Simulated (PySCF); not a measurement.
Cc-HOCHC(O)H radical, C2H3O2 (doublet state).
Cartesian coordinates in Å at the PBE0-D3(BJ)/def2-SVP level; atoms count from 1:
```xyz
7
C2H3O2 angstrom
O      1.2979    0.9568   -0.0827
C      0.9286   -0.2238   -0.0327
C     -0.4596   -0.4965    0.1126
O     -1.2639    0.5430    0.1844
H      1.6399   -1.0722   -0.0993
H     -0.9242   -1.4824    0.1740
H     -0.6519    1.3124    0.1114
```

The hyperfine couplings belong to this conformer and change with its torsions.

Identity: Cc-HOCHC(O)H radical, `O=C[CH]O`.

Method used: UKS B3LYP, IGLO-III on C O, pcH-1 on H, non-relativistic, mean-field spin-orbit, GIAO in PySCF. The structure is a single PBE0-D3(BJ)/def2-SVP conformer in the gas phase; no vibrational or solvent corrections. Stability of the SCF solution: not tested.

**Question.** Where do the isotropic ENDOR lines of H6, H7 and H5 fall at 341.4 mT, to first order?

**Answer.** ν± = |νn ± a/2|, one line for each electron-spin manifold; νn = |g_N| × 7.62259 MHz/T × B.

| nuclei | isotope | g_N | νn (MHz) | a_iso (MHz) | lower line (MHz) | upper line (MHz) |
| --- | --- | --- | --- | --- | --- | --- |
| H6 | 1H | 5.5857 | 14.54 | -41.79 | 6.36 | 35.43 |
| H7 | 1H | 5.5857 | 14.54 | -12.44 | 8.32 | 20.75 |
| H5 | 1H | 5.5857 | 14.54 | -9.90 | 9.59 | 19.48 |

**Question.** Which pairs are centred on the nuclear Larmor frequency, and which on half the coupling?

**Answer.** Centred on νn, since |a| < 2νn: H7 and H5. Centred on |a|/2 and split by 2νn: H6.

**Question.** At what field would the lower line of H7 fall to zero frequency?

**Answer.** Where νn = |a|/2, that is B = 6.22 MHz/(5.5857 × 7.62259 MHz/T) = 146 mT, as far as first order holds there.

Largest spin populations (Mulliken): C3 (+0.57), O1 (+0.31) and O4 (+0.15). The angles at C3 add up to 360.0°, so it is planar.

Hardware: one thread of an Arm Neoverse V2, shared host with 96 logical CPUs at a one-minute load of 29. Cost: 11 s of wall time (grids of density and orbitals included), 0.61 GiB resident at most.
